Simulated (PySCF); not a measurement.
Isomers C₄H₇FO:

A. butanoyl fluoride
B. `InChI=1S/C4H7FO/c1-4(2,5)3-6/h3H,1-2H3`
C. `CCO/C=C/F`
D. SMILES CC(=O)CCF

Spectrum 1. ¹³C{¹H} NMR (computed): δ 173.0 (C, d, J = 416.1 Hz), 36.0 (CH2, d, J = 47.4 Hz), 20.8 (CH2, d, J = 3.0 Hz), 15.1 (CH3).

Spectrum 2. ¹³C{¹H} NMR (computed): δ 213.4 (C), 87.2 (CH2), 48.6 (CH2), 36.1 (CH3).

Spectrum 3. ¹³C{¹H} NMR (computed): δ 215.5 (CH, d, J = 41.2 Hz), 100.3 (C, d, J = 228.8 Hz), 25.8 (CH3, d, J = 23.0 Hz).

Spectrum 4. ¹³C{¹H} NMR (computed): δ 146.4 (CH, d, J = 38.1 Hz), 143.1 (CH, d, J = 298.3 Hz), 66.2 (CH2), 17.4 (CH3).

Method: geometry from GFN2-xTB, couplings computed with B3LYP/pcJ-1 (spin–dipole term left out of most H,H and C,H couplings), GIAO PBE0/pcSseg-1 shieldings, in PySCF (fast rotation and ring inversion assumed for equivalent nuclei, isolated molecule, a single conformation, non-relativistic Hamiltonian).

δ = σ(ref) − σ, references computed at the same level: ¹³C vs TMS. Splittings of carbon signals by F and P are missing where no couplings were computed. One-bond C–F couplings are unscaled and too large by tens of Hz. Shifts are as computed. Against solution values, carbons near 30 ppm lie about +3 ppm off and those near 130 ppm about +5 ppm. Of 1211 compounds with measured shifts, 218 miss one by over three times the rms of a fit or turn the order of signals round; such compounds aren't used in these exercises.

Which spectrum belongs to which compound?

## Answers

1–A, 2–D, 3–B, 4–C.

- Spectrum 1 (A): 4 ¹³C signals; δC 36.0 is an sp3 CH2 α to a carbonyl; δC 20.8 is an sp3 CH2.
- Spectrum 2 (D): 4 ¹³C signals; δC 213.4 is a ketone carbonyl carbon; δC 87.2 is an sp3 CH2 bonded to F.
- Spectrum 3 (B): 3 ¹³C signals; δC 215.5 is an aldehyde carbonyl carbon; δC 100.3 is a fully substituted sp3 carbon bonded to F, α to a carbonyl.
- Spectrum 4 (C): 4 ¹³C signals; δC 146.4 is an alkene carbon bearing oxygen; δC 66.2 is an sp3 CH2 bonded to O.

Wall times with 13 atoms in the input: PBE0/pcSseg-1 NMR shielding (4 runs), 9.8 to 27 s each; B3LYP/pcJ-1 indirect spin-spin coupling (3 runs), 24 to 48 s each. They ran on one thread of Arm Neoverse V2 (where recorded). This isn't a like-for-like benchmark. Some hosts were shared with other jobs.
